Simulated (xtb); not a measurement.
xtb input:

```bash
xtb mol.xyz --gfn 1 --sp --chrg 0 --uhf 0
```
mol.xyz:
```
2

C     -0.00000000    -0.00000000    -1.11416072
S      0.00000000     0.00000000     0.41781027
```

Problem. What final total energy does it print?

Solution. -5.67184 Eh (GFN1-xTB).
